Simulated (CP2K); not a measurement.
# C5H8 (Ethenylcyclopropane), step by step

We compute the energy (singlet C5H8, RPA@PBE/def2-SVP), then the energy (doublet [C5H8]+, RPA@PBE/def2-SVP), then a single-point energy (singlet C5H8, RPA@PBE/def2-SVP), then the energy (doublet [C5H8]+, RPA@PBE/def2-SVP), then a single-point energy (singlet C5H8, RPA@PBE/def2-SVP), then a single-point energy (doublet [C5H8]+, RPA@PBE/def2-SVP) of C5H8. The setting varied is the cutoff. 

The calculation is run with CP2K 2026.2.

6 further runs of the same task are left out: 6 set aside as unsound or not needed.

## (1) The structure to begin with

C5H8: 13 atoms, total charge 0, spin state singlet. As SMILES, `C=CC1CC1`. The shape is that of a GFN2-xTB optimisation. This is one conformer, not always the lowest.

Bond lengths: C1–C2 1.323 Å, C2–C3 1.469 Å, C3–C4 1.508 Å, C3–C5 1.507 Å, C4–C5 1.492 Å, C1–H6 1.076 Å, C1–H7 1.078 Å, C2–H8 1.083 Å, C3–H9 1.083 Å, C4–H10 1.080 Å, C4–H11 1.079 Å, C5–H12 1.080 Å, C5–H13 1.079 Å. Some angles: C1–C2–C3 124.4°, C2–C3–C4 119.3°, C2–C3–C5 119.5°, C4–C3–C5 59.3°, C3–C4–C5 60.3°, C3–C5–C4 60.4°, C1–C2–H8 120.2°, C3–C2–H8 115.4°, C2–C1–H6 122.0°, C2–C1–H7 121.7°.

## (2) A single-point energy at RPA@PBE/def2-SVP (density fitting, minimax 1, quadrature points 10) (run 1)

calc.inp

```
&global
  project_name calc
  run_type ENERGY
  print_level MEDIUM
&end global
&force_eval
  method QS
  &dft
    basis_set_file_name ./def2_svp.basis
    potential_file_name POTENTIAL
    auto_basis RI_AUX MEDIUM
    sort_basis EXP
    ! Quickstep
    &qs
      method GAPW
      eps_default 1.0E-10
    &end qs
    &mgrid
      cutoff 200
      rel_cutoff 50
      ngrids 4
    &end mgrid
    ! isolated system
    &poisson
      periodic NONE
      poisson_solver MULTIPOLE
    &end poisson
    ! self-consistent field
    &scf
      scf_guess ATOMIC
      eps_scf 1.0E-06
      max_scf 100
      added_mos 10
      &diagonalization
        algorithm STANDARD
      &end diagonalization
      &mixing
        method DIRECT_P_MIXING
        alpha 0.4
      &end mixing
    &end scf
    ! exchange and correlation
    &xc
      &xc_functional PBE
      &end xc_functional
      &wf_correlation
        &ri_rpa
          quadrature_points 10
          minimax_quadrature T
          ! exact exchange
          &hf
            fraction 1
            &screening
              eps_schwarz 1.0E-09
            &end screening
            &memory
              max_memory 1750
            &end memory
          &end hf
        &end ri_rpa
        memory 1500
        &integrals
          eri_method OS
        &end integrals
        &low_scaling
        &end low_scaling
      &end wf_correlation
    &end xc
    &print
      &moments
        periodic F
        reference COM
        max_moment 1
      &end moments
      &mo ON
        energies T
        occupation_numbers T
        ndigits 6
        &each
          qs_scf 0
        &end each
        add_last NUMERIC
      &end mo
      &hirshfeld OFF
      &end hirshfeld
    &end print
  &end dft
  ! atoms, cell and kinds
  &subsys
    ! vacuum box
    &cell
      abc 12.1 10.7 9.6
      periodic NONE
    &end cell
    &coord
      C     -1.960620    -1.119870    -0.038030
      C     -1.093030    -0.122900     0.011170
      C      0.366060    -0.291940     0.001820
      C      1.220370     0.711990    -0.730110
      C      1.229700     0.681770     0.761610
      H     -3.023590    -0.951810    -0.030190
      H     -1.639540    -2.147590    -0.088940
      H     -1.441870     0.900960     0.060050
      H      0.694570    -1.323930    -0.022350
      H      0.720660     1.533290    -1.221230
      H      2.086240     0.348780    -1.262030
      H      0.738150     1.483440     1.291770
      H      2.102910     0.297800     1.266450
    &end coord
    &topology
      &center_coordinates
      &end center_coordinates
    &end topology
    &kind C
      basis_set def2-SVP
      potential ALL
    &end kind
    &kind H
      basis_set def2-SVP
      potential ALL
    &end kind
  &end subsys
&end force_eval
```

On the command line:

```console
$ OMP_NUM_THREADS=2 cp2k.psmp -i calc.inp -o calc.out
```

Output:

```text
CP2K| version string:                                       CP2K version 2026.2
[...]
 GLOBAL| Method name                                                        CP2K
[...]
 GLOBAL| Run type                                                         ENERGY
[...]
 DFT| Spin restricted Kohn-Sham (RKS) calculation                            RKS
 DFT| Multiplicity                                                             1
[...]
 DFT| Charge                                                                   0
[...]
 FUNCTIONAL| PBE:
 QS| Method:                                                                GAPW
[...]
 QS| Density cutoff [a.u.]:                                                100.0
[...]
 QS| Relative density cutoff [a.u.]:                                        25.0
[...]
                             - Atoms:                                         13
[...]
                             - Spherical basis functions:                    110
[...]
 Number of electrons:                                                         38
[...]
     1 P_Mix/Diag. 0.40E+00    0.5     0.48289815      -195.7916819021 -1.96E+02
[...]
    13 DIIS/Diag.  0.12E-05    0.5     0.00000079      -194.8747056823 -3.33E-11
  *** SCF run converged in    13 steps ***
[...]
  Overlap energy of the core charge distribution:               0.00001558696332
  Self energy of the core charge distribution:               -156.84752476621119
  Core Hamiltonian energy:                                    -32.31526644767869
  Hartree energy:                                              63.88004842034946
  Exchange-correlation energy:                                -12.98725308091642
[...]
  Dipole moment [Debye]
    X=  0.5332504E+00 Y=  0.2204358E+00 Z=  0.2051698E-02  Total=      0.5770201
[...]
 ENERGY| Total FORCE_EVAL ( QS ) energy [hartree]           -194.902766405764282
[...]
```

Run time: 27 s. Hardware: 2 threads of AMD EPYC 9R14 (Zen 4), shared host; peak memory 0.93 GiB.

## (3) The doublet cation: the energy at RPA@PBE/def2-SVP (density fitting, minimax 1, quadrature points 10) (run 2)

job.inp

```
&GLOBAL
    PROJECT_NAME job
    RUN_TYPE ENERGY
    PRINT_LEVEL MEDIUM
&END GLOBAL

&FORCE_EVAL
    METHOD Quickstep
    &DFT
        BASIS_SET_FILE_NAME ./def2_svp.basis
        POTENTIAL_FILE_NAME POTENTIAL
        AUTO_BASIS RI_AUX MEDIUM
        SORT_BASIS EXP
        CHARGE 1
        MULTIPLICITY 2
        UKS T
        &QS
            METHOD GAPW
            EPS_DEFAULT 1.0E-10
        &END QS
        &MGRID
            CUTOFF 200
            REL_CUTOFF 50
            NGRIDS 4
        &END MGRID
        &POISSON
            PERIODIC NONE
            POISSON_SOLVER MULTIPOLE
        &END POISSON
        &SCF
            SCF_GUESS ATOMIC
            EPS_SCF 1.0E-06
            MAX_SCF 40
            &OT ON
                MINIMIZER DIIS
                PRECONDITIONER FULL_SINGLE_INVERSE
            &END OT
            &OUTER_SCF
                EPS_SCF 1.0E-06
                MAX_SCF 5
            &END OUTER_SCF
        &END SCF
        &XC
            &XC_FUNCTIONAL PBE
            &END XC_FUNCTIONAL
            &WF_CORRELATION
                &RI_RPA
                    QUADRATURE_POINTS 10
                    MINIMAX_QUADRATURE T
                    &HF
                        FRACTION 1
                        &SCREENING
                            EPS_SCHWARZ 1.0E-09
                            SCREEN_ON_INITIAL_P F
                        &END SCREENING
                        &INTERACTION_POTENTIAL
                            POTENTIAL_TYPE COULOMB
                        &END INTERACTION_POTENTIAL
                        &MEMORY
                            MAX_MEMORY 1750
                        &END MEMORY
                    &END HF
                &END RI_RPA
                MEMORY 1500
                &INTEGRALS
                    ERI_METHOD OS
                &END INTEGRALS
                &LOW_SCALING
                &END LOW_SCALING
            &END WF_CORRELATION
        &END XC
        &PRINT
            &MOMENTS
                PERIODIC F
                REFERENCE COM
                MAX_MOMENT 1
            &END MOMENTS
            &MO_CUBES
                NLUMO 5
                NHOMO -1
                WRITE_CUBE F
            &END MO_CUBES
            &HIRSHFELD OFF
            &END HIRSHFELD
        &END PRINT
    &END DFT
    &SUBSYS
        &CELL
            ABC [angstrom] 12.1 10.7 9.6
            PERIODIC NONE
        &END CELL
        &COORD
            C     -1.960620    -1.119870    -0.038030
            C     -1.093030    -0.122900     0.011170
            C      0.366060    -0.291940     0.001820
            C      1.220370     0.711990    -0.730110
            C      1.229700     0.681770     0.761610
            H     -3.023590    -0.951810    -0.030190
            H     -1.639540    -2.147590    -0.088940
            H     -1.441870     0.900960     0.060050
            H      0.694570    -1.323930    -0.022350
            H      0.720660     1.533290    -1.221230
            H      2.086240     0.348780    -1.262030
            H      0.738150     1.483440     1.291770
            H      2.102910     0.297800     1.266450
        &END COORD
        &TOPOLOGY
            &CENTER_COORDINATES
            &END CENTER_COORDINATES
        &END TOPOLOGY
        &KIND C
            BASIS_SET def2-SVP
            POTENTIAL ALL
        &END KIND
        &KIND H
            BASIS_SET def2-SVP
            POTENTIAL ALL
        &END KIND
    &END SUBSYS
&END FORCE_EVAL
```

On the command line:

```console
$ OMP_NUM_THREADS=2 cp2k.psmp -i job.inp > job.out 2>&1
```

Output:

```text
CP2K| version string:                                       CP2K version 2026.2
[...]
 GLOBAL| Method name                                                        CP2K
[...]
 GLOBAL| Run type                                                         ENERGY
[...]
 DFT| Spin unrestricted (spin-polarized) Kohn-Sham calculation               UKS
 DFT| Multiplicity                                                             2
[...]
 DFT| Charge                                                                   1
[...]
 FUNCTIONAL| PBE:
 QS| Method:                                                                GAPW
[...]
 QS| Density cutoff [a.u.]:                                                100.0
[...]
 QS| Relative density cutoff [a.u.]:                                        25.0
[...]
                             - Atoms:                                         13
[...]
                             - Spherical basis functions:                    110
[...]
 Number of electrons:                                                         19
[...]
     1 OT DIIS     0.80E-01    0.9     0.20828989      -184.8684941383 -1.85E+02
[...]
    23 OT DIIS     0.80E-01    0.7     0.00000088      -194.5504494366 -7.49E-11
  *** SCF run converged in    23 steps ***
[...]
  Overlap energy of the core charge distribution:               0.00001558696332
  Self energy of the core charge distribution:               -156.84752476621119
  Core Hamiltonian energy:                                    -32.60289844450037
  Hartree energy:                                              64.17140297445314
  Exchange-correlation energy:                                -12.67170457222448
[...]
  Dipole moment [Debye]
    X= -0.1324170E+01 Y= -0.7252633E+00 Z= -0.3958598E-01  Total=      1.5102976
[...]
 HOMO - LUMO gap [eV] :    1.103530
[...]
 ENERGY| Total FORCE_EVAL ( QS ) energy [hartree]           -194.572750378114449
[...]
```

Run time: 2.2 min. Hardware: 2 threads of AMD EPYC 9R14 (Zen 4), shared host; peak memory 1 GiB.

Run 3 isn't shown in full; the table further down has it.

## (4) The doublet cation: the energy at RPA@PBE/def2-SVP (density fitting, minimax 1, quadrature points 10) (run 4)

mol.inp

```
&GLOBAL
 PROJECT mol
 RUN_TYPE ENERGY
 PRINT_LEVEL MEDIUM
&END GLOBAL
&FORCE_EVAL
 METHOD Quickstep
 &DFT
  BASIS_SET_FILE_NAME ./def2_svp.basis
  POTENTIAL_FILE_NAME POTENTIAL
  AUTO_BASIS RI_AUX MEDIUM
  SORT_BASIS EXP
  CHARGE 1
  MULTIPLICITY 2
  SPIN_POLARIZED T
  &QS
   METHOD GAPW
   EPS_DEFAULT 1.0E-10
  &END QS
  &MGRID
   CUTOFF 280
   REL_CUTOFF 50
   NGRIDS 4
  &END MGRID
  &POISSON
   PERIODIC NONE
   POISSON_SOLVER MULTIPOLE
  &END POISSON
  &SCF
   SCF_GUESS ATOMIC
   EPS_SCF 1.0E-06
   MAX_SCF 40
   &OT
    MINIMIZER DIIS
    PRECONDITIONER FULL_SINGLE_INVERSE
   &END OT
   &OUTER_SCF
    EPS_SCF 1.0E-06
    MAX_SCF 5
   &END OUTER_SCF
  &END SCF
  &XC
   &XC_FUNCTIONAL PBE
   &END XC_FUNCTIONAL
   &WF_CORRELATION
    &RI_RPA
     QUADRATURE_POINTS 10
     MINIMAX_QUADRATURE T
     &HF
      FRACTION 1
      &SCREENING
       EPS_SCHWARZ 1.0E-09
      &END SCREENING
      &MEMORY
       MAX_MEMORY 1750
      &END MEMORY
     &END HF
    &END RI_RPA
    MEMORY 1500
    &INTEGRALS
     ERI_METHOD OS
    &END INTEGRALS
    &LOW_SCALING
    &END LOW_SCALING
   &END WF_CORRELATION
  &END XC
  &PRINT
   &MOMENTS
    PERIODIC F
    REFERENCE COM
    MAX_MOMENT 1
   &END MOMENTS
   &MO_CUBES
    NLUMO 5
    NHOMO -1
    WRITE_CUBE F
   &END MO_CUBES
   &HIRSHFELD OFF
   &END HIRSHFELD
  &END PRINT
 &END DFT
 &SUBSYS
  &CELL
   ABC 12.1 10.7 9.6
   PERIODIC NONE
  &END CELL
  &COORD
   C     -1.960620    -1.119870    -0.038030
   C     -1.093030    -0.122900     0.011170
   C      0.366060    -0.291940     0.001820
   C      1.220370     0.711990    -0.730110
   C      1.229700     0.681770     0.761610
   H     -3.023590    -0.951810    -0.030190
   H     -1.639540    -2.147590    -0.088940
   H     -1.441870     0.900960     0.060050
   H      0.694570    -1.323930    -0.022350
   H      0.720660     1.533290    -1.221230
   H      2.086240     0.348780    -1.262030
   H      0.738150     1.483440     1.291770
   H      2.102910     0.297800     1.266450
  &END COORD
  &TOPOLOGY
   &CENTER_COORDINATES
   &END CENTER_COORDINATES
  &END TOPOLOGY
  &KIND C
   BASIS_SET def2-SVP
   POTENTIAL ALL
  &END KIND
  &KIND H
   BASIS_SET def2-SVP
   POTENTIAL ALL
  &END KIND
 &END SUBSYS
&END FORCE_EVAL
```

On the command line:

```console
$ OMP_NUM_THREADS=2 cp2k.psmp -i mol.inp -o mol.out
```

Output:

```text
CP2K| version string:                                       CP2K version 2026.2
[...]
 GLOBAL| Method name                                                        CP2K
[...]
 GLOBAL| Run type                                                         ENERGY
[...]
 DFT| Spin unrestricted (spin-polarized) Kohn-Sham calculation               UKS
 DFT| Multiplicity                                                             2
[...]
 DFT| Charge                                                                   1
[...]
 FUNCTIONAL| PBE:
 QS| Method:                                                                GAPW
[...]
 QS| Density cutoff [a.u.]:                                                140.0
[...]
 QS| Relative density cutoff [a.u.]:                                        25.0
[...]
                             - Atoms:                                         13
[...]
                             - Spherical basis functions:                    110
[...]
 Number of electrons:                                                         19
[...]
     1 OT DIIS     0.80E-01    1.3     0.20828997      -184.8685148946 -1.85E+02
[...]
    23 OT DIIS     0.80E-01    1.0     0.00000076      -194.5504711181 -5.50E-11
  *** SCF run converged in    23 steps ***
[...]
  Overlap energy of the core charge distribution:               0.00001558696332
  Self energy of the core charge distribution:               -156.84752476621119
  Core Hamiltonian energy:                                    -32.60287305085919
  Hartree energy:                                              64.17135531274970
  Exchange-correlation energy:                                -12.67171352493669
[...]
  Dipole moment [Debye]
    X= -0.1323935E+01 Y= -0.7251275E+00 Z= -0.3958352E-01  Total=      1.5100266
[...]
 HOMO - LUMO gap [eV] :    1.103538
[...]
 ENERGY| Total FORCE_EVAL ( QS ) energy [hartree]           -194.572765224261275
[...]
```

It took 2.9 min on 2 threads of AMD EPYC 9R14 (Zen 4), shared host; peak memory 1.3 GiB.

Run 5 isn't shown in full; the table further down has it.

## (5) The doublet cation: the energy at RPA@PBE/def2-SVP (density fitting, minimax 1, quadrature points 10) (run 6)

gas.inp

```
&FORCE_EVAL
 METHOD Quickstep
 &DFT
  BASIS_SET_FILE_NAME ./def2_svp.basis
  POTENTIAL_FILE_NAME POTENTIAL
  AUTO_BASIS RI_AUX MEDIUM
  SORT_BASIS EXP
  CHARGE 1
  MULTIPLICITY 2
  SPIN_POLARIZED T
  &QS
   METHOD GAPW
   EPS_DEFAULT 1.0E-10
  &END QS
  &MGRID
   CUTOFF 400
   REL_CUTOFF 50
   NGRIDS 4
  &END MGRID
  &POISSON
   PERIODIC NONE
   POISSON_SOLVER MULTIPOLE
  &END POISSON
  &SCF
   SCF_GUESS ATOMIC
   EPS_SCF 1.0E-06
   MAX_SCF 40
   &OT
    MINIMIZER DIIS
    PRECONDITIONER FULL_SINGLE_INVERSE
   &END OT
   &OUTER_SCF
    EPS_SCF 1.0E-06
    MAX_SCF 5
   &END OUTER_SCF
  &END SCF
  &XC
   &XC_FUNCTIONAL PBE
   &END XC_FUNCTIONAL
   &WF_CORRELATION
    &RI_RPA
     QUADRATURE_POINTS 10
     MINIMAX_QUADRATURE T
     &HF
      FRACTION 1
      &SCREENING
       EPS_SCHWARZ 1.0E-09
      &END SCREENING
      &MEMORY
       MAX_MEMORY 1750
      &END MEMORY
     &END HF
    &END RI_RPA
    MEMORY 1500
    &INTEGRALS
     ERI_METHOD OS
    &END INTEGRALS
    &LOW_SCALING
    &END LOW_SCALING
   &END WF_CORRELATION
  &END XC
  &PRINT
   &MOMENTS
    PERIODIC F
    REFERENCE COM
    MAX_MOMENT 1
   &END MOMENTS
   &MO_CUBES
    NLUMO 5
    NHOMO -1
    WRITE_CUBE F
   &END MO_CUBES
   &HIRSHFELD OFF
   &END HIRSHFELD
  &END PRINT
 &END DFT
 &SUBSYS
  &CELL
   ABC 12.1 10.7 9.6
   PERIODIC NONE
  &END CELL
  &COORD
   C     -1.960620    -1.119870    -0.038030
   C     -1.093030    -0.122900     0.011170
   C      0.366060    -0.291940     0.001820
   C      1.220370     0.711990    -0.730110
   C      1.229700     0.681770     0.761610
   H     -3.023590    -0.951810    -0.030190
   H     -1.639540    -2.147590    -0.088940
   H     -1.441870     0.900960     0.060050
   H      0.694570    -1.323930    -0.022350
   H      0.720660     1.533290    -1.221230
   H      2.086240     0.348780    -1.262030
   H      0.738150     1.483440     1.291770
   H      2.102910     0.297800     1.266450
  &END COORD
  &TOPOLOGY
   &CENTER_COORDINATES
   &END CENTER_COORDINATES
  &END TOPOLOGY
  &KIND C
   BASIS_SET def2-SVP
   POTENTIAL ALL
  &END KIND
  &KIND H
   BASIS_SET def2-SVP
   POTENTIAL ALL
  &END KIND
 &END SUBSYS
&END FORCE_EVAL

&GLOBAL
 PROJECT_NAME gas
 RUN_TYPE ENERGY
 PRINT_LEVEL MEDIUM
&END GLOBAL
```

On the command line:

```console
$ OMP_NUM_THREADS=2 cp2k.psmp -i gas.inp > gas.out 2>&1
```

Output:

```text
CP2K| version string:                                       CP2K version 2026.2
[...]
 GLOBAL| Method name                                                        CP2K
[...]
 GLOBAL| Run type                                                         ENERGY
[...]
 DFT| Spin unrestricted (spin-polarized) Kohn-Sham calculation               UKS
 DFT| Multiplicity                                                             2
[...]
 DFT| Charge                                                                   1
[...]
 FUNCTIONAL| PBE:
 QS| Method:                                                                GAPW
[...]
 QS| Density cutoff [a.u.]:                                                200.0
[...]
 QS| Relative density cutoff [a.u.]:                                        25.0
[...]
                             - Atoms:                                         13
[...]
                             - Spherical basis functions:                    110
[...]
 Number of electrons:                                                         19
[...]
     1 OT DIIS     0.80E-01    3.1     0.20828992      -184.8685215182 -1.85E+02
[...]
    23 OT DIIS     0.80E-01    3.1     0.00000071      -194.5504766087 -5.43E-11
  *** SCF run converged in    23 steps ***
[...]
  Overlap energy of the core charge distribution:               0.00001558696332
  Self energy of the core charge distribution:               -156.84752476621119
  Core Hamiltonian energy:                                    -32.60288799643119
  Hartree energy:                                              64.17136530864290
  Exchange-correlation energy:                                -12.67170918807751
[...]
  Dipole moment [Debye]
    X= -0.1323905E+01 Y= -0.7251167E+00 Z= -0.3957921E-01  Total=      1.5099953
[...]
 HOMO - LUMO gap [eV] :    1.103516
[...]
 ENERGY| Total FORCE_EVAL ( QS ) energy [hartree]           -194.572772424427257
[...]
```

Wall time 7.9 min (2 threads of AMD EPYC 9R14 (Zen 4), shared host); peak memory 1.7 GiB.

## (6) All runs side by side

| run | cutoff | iteration cap | partner | energy (Eh) | HOMO energy (eV) | LUMO energy (eV) | correlation energy (mEh) | wall time |
| --- | --- | --- | --- | --- | --- | --- | --- | --- |
| 1 | 200 | 100 | base | -194.902766 | -5.70 | -0.36 | -1132.8 | 27 s |
| 2 | 200 | 40 | cation | -194.572750 | -12.86 | -11.91 | -1106.2 | 2.2 min |
| 3 | 280 | 100 | base | -194.902781 | -5.70 | -0.36 | -1132.8 | 26 s |
| 4 | 280 | 40 | cation | -194.572765 | -12.86 | -11.91 | -1106.2 | 2.9 min |
| 5 | 400 | 100 | base | -194.902788 | -5.70 | -0.36 | -1132.8 | 39 s |
| 6 | 400 | 40 | cation | -194.572772 | -12.86 | -11.91 | -1106.2 | 7.9 min |

## (7) Summary of results

```
                                                                          quantity          value
                                               doublet cation, run 6: total energy  -194.57277 Eh
doublet cation, run 6: HOMO energy (PBE Kohn–Sham orbitals) (highest over α and β)      -12.86 eV
 doublet cation, run 6: LUMO energy (PBE Kohn–Sham orbitals) (lowest over α and β)      -11.91 eV
                                     doublet cation, run 6: RPA correlation energy    -1106.2 mEh
                          doublet cation, run 6: ⟨S²⟩ of the reference determinant          0.753
```

All runs together took 15 min, the longest 7.9 min.
